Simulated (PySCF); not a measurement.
**H2O: NMR shifts at several levels of theory**

Aim: compute the NMR shifts of H2O (`O`) at several levels, and see how far they spread and what each costs.

The runs use PySCF 2.14.0, with density-fitted response routines of our own; the level of theory stands in each step. All values are computed, except where a source is named. Atoms count from 0, in the outputs and in this text.

### Step 1. The starting structure

3 atoms, charge 0, multiplicity 1; geometry from: GFN2-xTB.

Bonds of the start (Å): O0–H1 0.96, O0–H2 0.96.

### Step 2. NMR shieldings: mPW1PW91/pcSseg-3

The job: settings as JSON, then the geometry in Å.

```
{"job": {"kind": "nmr", "xc": "mPW1PW91", "basis": "pcSseg-3", "pop": false}, "charge": 0, "multiplicity": 1}
O      0.004291     0.378521    -0.002555
H     -0.768585    -0.189524    -0.011120
H      0.775774    -0.191535     0.001121
```

Level: GIAO mPW1PW91/pcSseg-3 NMR shielding, non-relativistic, gas phase.

The run is started by

```bash
> OMP_NUM_THREADS=1 python probes_run.py task.json out
```

This one command runs all jobs of the session in turn.

The log of the run:

```text
coarse grid: 2328 points
cycle   1  E = -76.3717658119  dE = -4.844e-03  |g| = 6.777e-01  |ddm| = 7.453e-01
cycle   2  E = -76.2544841442  dE =  1.173e-01  |g| = 1.056e+00  |ddm| = 4.966e-01
cycle   3  E = -76.4527821139  dE = -1.983e-01  |g| = 3.159e-02  |ddm| = 3.205e-01
cycle   4  E = -76.4529567722  dE = -1.747e-04  |g| = 6.420e-03  |ddm| = 1.737e-02
cycle   5  E = -76.4529620031  dE = -5.231e-06  |g| = 8.095e-04  |ddm| = 2.257e-03
final grid: 21952 points
cycle   6  E = -76.4501451498  dE = -9.132e-05  |g| = 2.310e-03  |ddm| = 7.110e-02
cycle   7  E = -76.4501451715  dE = -2.167e-08  |g| = 1.498e-03  |ddm| = 2.588e-03
cycle   8  E = -76.4501454015  dE = -2.300e-07  |g| = 8.933e-04  |ddm| = 6.448e-04
cycle   9  E = -76.4501455299  dE = -1.285e-07  |g| = 3.349e-05  |ddm| = 2.540e-04
cycle  10  E = -76.4501455301  dE = -1.480e-10  |g| = 3.277e-06  |ddm| = 1.075e-05
converged SCF energy = -76.4501455301

GIAO shielding tensors (ppm)
atom      isotropic    diamagn.    paramagn.     s11        s22        s33       span
  0 O      326.994     389.967     -62.973    298.460    318.896    363.626     65.165
  1 H       30.703      30.180       0.523     23.406     24.739     43.964     20.558
  2 H       30.702      30.174       0.527     23.405     24.739     43.962     20.557
```

It took 1.8 s on 1 thread, shared host.

The references, computed at this level on geometries of the same kind, shield at (ppm): ¹⁷O H2O 327.0. Their shielding less the atom's gives the shift. The references are single molecules in the gas phase, so shifts against H2O, NH3, PH3, H3PO4 or CFCl3 are not on the usual liquid scales and can be off by tens of ppm. This molecule is itself the reference for ¹⁷O, where its shift is zero by definition. Atoms listed in one row are averaged.

```csv
atoms,environment,σ (ppm),δ (ppm)
"H1, H2",hydrogen on an oxygen,30.70,–
O0,oxygen bonded to 2 H,327.0,0.0
```

### Step 3. Shielding tensors: WP04/pcSseg-3

The job: settings as JSON, then the geometry in Å.

```
{"job": {"kind": "nmr", "xc": "WP04", "basis": "pcSseg-3", "pop": false}, "charge": 0, "multiplicity": 1}
O      0.004291     0.378521    -0.002555
H     -0.768585    -0.189524    -0.011120
H      0.775774    -0.191535     0.001121
```

With the program's defaults for keys left out, this is: GIAO WP04/pcSseg-3 NMR shielding, non-relativistic, gas phase.

The log of the run:

```text
coarse grid: 2328 points
cycle   1  E = -77.8498339723  dE =  7.036e-02  |g| = 9.923e-01  |ddm| = 7.723e-01
cycle   2  E = -77.4701823516  dE =  3.797e-01  |g| = 1.703e+00  |ddm| = 7.691e-01
cycle   3  E = -78.0102057072  dE = -5.400e-01  |g| = 7.969e-02  |ddm| = 5.496e-01
cycle   4  E = -78.0115433300  dE = -1.338e-03  |g| = 9.330e-03  |ddm| = 3.381e-02
cycle   5  E = -78.0115544300  dE = -1.110e-05  |g| = 2.020e-03  |ddm| = 2.565e-03
cycle   6  E = -78.0115551272  dE = -6.972e-07  |g| = 8.665e-05  |ddm| = 7.048e-04
final grid: 21952 points
cycle   7  E = -78.0072724800  dE = -1.631e-04  |g| = 4.336e-03  |ddm| = 7.548e-02
cycle   8  E = -78.0072709357  dE =  1.544e-06  |g| = 4.509e-03  |ddm| = 3.244e-03
cycle   9  E = -78.0072738871  dE = -2.951e-06  |g| = 1.363e-03  |ddm| = 1.606e-03
cycle  10  E = -78.0072741808  dE = -2.937e-07  |g| = 6.270e-05  |ddm| = 3.878e-04
cycle  11  E = -78.0072741812  dE = -4.715e-10  |g| = 6.357e-06  |ddm| = 1.495e-05
converged SCF energy = -78.0072741812

GIAO shielding tensors (ppm)
atom      isotropic    diamagn.    paramagn.     s11        s22        s33       span
  0 O      316.343     392.084     -75.741    285.558    305.518    357.953     72.395
  1 H       30.766      30.371       0.395     23.638     25.217     43.444     19.806
  2 H       30.765      30.365       0.400     23.637     25.217     43.442     19.805
```

Run time: 1.5 s. Hardware: 1 thread, shared host.

In short: σ O0 316.3, H1 30.77 ppm (means over like atoms).

### Step 4. Nuclear shieldings: B97-2/pcSseg-3

The job: settings as JSON, then the geometry in Å.

```
{"job": {"kind": "nmr", "xc": "B97-2", "basis": "pcSseg-3", "pop": false}, "charge": 0, "multiplicity": 1}
O      0.004291     0.378521    -0.002555
H     -0.768585    -0.189524    -0.011120
H      0.775774    -0.191535     0.001121
```

Level: GIAO B97-2/pcSseg-3 NMR shielding, non-relativistic, gas phase.

The log of the run:

```text
coarse grid: 2328 points
cycle   1  E = -76.3597870810  dE =  2.399e-03  |g| = 6.900e-01  |ddm| = 7.454e-01
cycle   2  E = -76.2236619769  dE =  1.361e-01  |g| = 1.104e+00  |ddm| = 5.393e-01
cycle   3  E = -76.4445055345  dE = -2.208e-01  |g| = 3.187e-02  |ddm| = 3.499e-01
cycle   4  E = -76.4446898822  dE = -1.843e-04  |g| = 7.096e-03  |ddm| = 2.139e-02
cycle   5  E = -76.4446961687  dE = -6.287e-06  |g| = 9.807e-04  |ddm| = 3.240e-03
final grid: 21952 points
cycle   6  E = -76.4443297105  dE = -1.017e-04  |g| = 2.590e-03  |ddm| = 8.303e-02
cycle   7  E = -76.4443295064  dE =  2.041e-07  |g| = 2.121e-03  |ddm| = 3.204e-03
cycle   8  E = -76.4443301009  dE = -5.945e-07  |g| = 8.996e-04  |ddm| = 8.460e-04
cycle   9  E = -76.4443302332  dE = -1.323e-07  |g| = 3.246e-05  |ddm| = 2.684e-04
cycle  10  E = -76.4443302333  dE = -1.326e-10  |g| = 3.457e-06  |ddm| = 8.837e-06
converged SCF energy = -76.4443302333

GIAO shielding tensors (ppm)
atom      isotropic    diamagn.    paramagn.     s11        s22        s33       span
  0 O      326.039     389.524     -63.485    297.231    318.219    362.669     65.438
  1 H       30.781      30.115       0.666     23.513     24.880     43.950     20.437
  2 H       30.780      30.110       0.670     23.512     24.880     43.948     20.436
```

It took 1.5 s on 1 thread, shared host.

This run: σ O0 326.0, H1 30.78 ppm (means over like atoms).

### Step 5. Shielding tensors: BHandHLYP/pcSseg-3

The job: settings as JSON, then the geometry in Å.

```
{"job": {"kind": "nmr", "xc": "BHandHLYP", "basis": "pcSseg-3", "pop": false}, "charge": 0, "multiplicity": 1}
O      0.004291     0.378521    -0.002555
H     -0.768585    -0.189524    -0.011120
H      0.775774    -0.191535     0.001121
```

Level: GIAO BHandHLYP/pcSseg-3 NMR shielding, non-relativistic, gas phase.

The log of the run:

```text
coarse grid: 2328 points
cycle   1  E = -76.3685200520  dE = -5.531e-02  |g| = 5.919e-01  |ddm| = 7.560e-01
cycle   2  E = -76.3479916210  dE =  2.053e-02  |g| = 7.021e-01  |ddm| = 4.266e-01
cycle   3  E = -76.4308717950  dE = -8.288e-02  |g| = 2.522e-02  |ddm| = 2.138e-01
cycle   4  E = -76.4309759759  dE = -1.042e-04  |g| = 4.223e-03  |ddm| = 9.977e-03
cycle   5  E = -76.4309791416  dE = -3.166e-06  |g| = 5.161e-04  |ddm| = 2.485e-03
final grid: 21952 points
cycle   6  E = -76.4289015622  dE = -4.096e-05  |g| = 2.010e-03  |ddm| = 2.772e-02
cycle   7  E = -76.4289017261  dE = -1.639e-07  |g| = 1.469e-03  |ddm| = 1.850e-03
cycle   8  E = -76.4289020339  dE = -3.078e-07  |g| = 4.414e-04  |ddm| = 5.460e-04
cycle   9  E = -76.4289020677  dE = -3.382e-08  |g| = 2.517e-05  |ddm| = 1.559e-04
cycle  10  E = -76.4289020680  dE = -2.812e-10  |g| = 5.515e-06  |ddm| = 1.993e-05
converged SCF energy = -76.4289020680

GIAO shielding tensors (ppm)
atom      isotropic    diamagn.    paramagn.     s11        s22        s33       span
  0 O      326.496     385.545     -59.049    298.985    316.458    364.043     65.058
  1 H       30.456      30.011       0.446     23.074     24.369     43.926     20.852
  2 H       30.455      30.007       0.448     23.073     24.369     43.924     20.851
```

Run time: 1.5 s. Hardware: 1 thread, shared host.

This run: σ O0 326.5, H1 30.46 ppm (means over like atoms).

### Step 6. Nuclear shieldings: CAM-B3LYP/pcSseg-3

The job: settings as JSON, then the geometry in Å.

```
{"job": {"kind": "nmr", "xc": "CAM-B3LYP", "basis": "pcSseg-3", "pop": false}, "charge": 0, "multiplicity": 1}
O      0.004291     0.378521    -0.002555
H     -0.768585    -0.189524    -0.011120
H      0.775774    -0.191535     0.001121
```

Method: GIAO CAM-B3LYP/pcSseg-3 NMR shielding, non-relativistic, gas phase.

The log of the run:

```text
coarse grid: 2328 points
cycle   1  E = -76.3732785108  dE = -4.220e-02  |g| = 6.548e-01  |ddm| = 7.589e-01
cycle   2  E = -76.3245890320  dE =  4.869e-02  |g| = 8.674e-01  |ddm| = 4.661e-01
cycle   3  E = -76.4486137603  dE = -1.240e-01  |g| = 2.953e-02  |ddm| = 2.472e-01
cycle   4  E = -76.4487378521  dE = -1.241e-04  |g| = 4.702e-03  |ddm| = 1.109e-02
cycle   5  E = -76.4487413696  dE = -3.517e-06  |g| = 8.485e-04  |ddm| = 3.383e-03
final grid: 21952 points
cycle   6  E = -76.4459221289  dE = -7.515e-05  |g| = 2.635e-03  |ddm| = 4.154e-02
cycle   7  E = -76.4459221979  dE = -6.897e-08  |g| = 2.024e-03  |ddm| = 2.998e-03
cycle   8  E = -76.4459227464  dE = -5.485e-07  |g| = 6.834e-04  |ddm| = 7.460e-04
cycle   9  E = -76.4459228201  dE = -7.371e-08  |g| = 3.054e-05  |ddm| = 2.131e-04
cycle  10  E = -76.4459228203  dE = -2.446e-10  |g| = 5.856e-06  |ddm| = 1.959e-05
converged SCF energy = -76.4459228203

GIAO shielding tensors (ppm)
atom      isotropic    diamagn.    paramagn.     s11        s22        s33       span
  0 O      329.138     385.136     -55.998    301.008    320.632    365.774     64.766
  1 H       30.558      30.392       0.166     23.245     24.535     43.893     20.648
  2 H       30.556      30.387       0.169     23.244     24.535     43.891     20.646
```

Wall time 1.9 s (1 thread, shared host).

In short: σ O0 329.1, H1 30.56 ppm (means over like atoms).

### Step 7. Shielding tensors: wB97X-D/pcSseg-3

The job: settings as JSON, then the geometry in Å.

```
{"job": {"kind": "nmr", "xc": "wB97X-D", "basis": "pcSseg-3", "pop": false}, "charge": 0, "multiplicity": 1}
O      0.004291     0.378521    -0.002555
H     -0.768585    -0.189524    -0.011120
H      0.775774    -0.191535     0.001121
```

Method: GIAO wB97X-D/pcSseg-3 NMR shielding, non-relativistic, gas phase.

The log of the run:

```text
coarse grid: 2328 points
cycle   1  E = -76.3785902119  dE = -6.087e-02  |g| = 6.468e-01  |ddm| = 7.414e-01
cycle   2  E = -76.3621683061  dE =  1.642e-02  |g| = 7.536e-01  |ddm| = 3.625e-01
cycle   3  E = -76.4520130525  dE = -8.984e-02  |g| = 2.862e-02  |ddm| = 1.920e-01
cycle   4  E = -76.4521282345  dE = -1.152e-04  |g| = 6.303e-03  |ddm| = 2.580e-02
cycle   5  E = -76.4521364635  dE = -8.229e-06  |g| = 1.131e-03  |ddm| = 9.691e-03
final grid: 21952 points
cycle   6  E = -76.4478603231  dE = -6.914e-05  |g| = 3.007e-03  |ddm| = 7.209e-02
cycle   7  E = -76.4478605278  dE = -2.047e-07  |g| = 2.621e-03  |ddm| = 6.145e-03
cycle   8  E = -76.4478615293  dE = -1.002e-06  |g| = 4.378e-04  |ddm| = 8.386e-04
cycle   9  E = -76.4478615633  dE = -3.403e-08  |g| = 4.730e-05  |ddm| = 3.386e-04
cycle  10  E = -76.4478615642  dE = -8.464e-10  |g| = 9.717e-06  |ddm| = 5.704e-05
converged SCF energy = -76.4478615642

GIAO shielding tensors (ppm)
atom      isotropic    diamagn.    paramagn.     s11        s22        s33       span
  0 O      327.526     396.054     -68.528    298.903    319.073    364.603     65.699
  1 H       30.686      29.516       1.170     23.390     24.703     43.966     20.576
  2 H       30.685      29.509       1.176     23.389     24.702     43.964     20.575
```

It took 1.9 s on 1 thread, shared host.

This run: σ O0 327.5, H1 30.69 ppm (means over like atoms).

(Continued in part 2 of 2.)
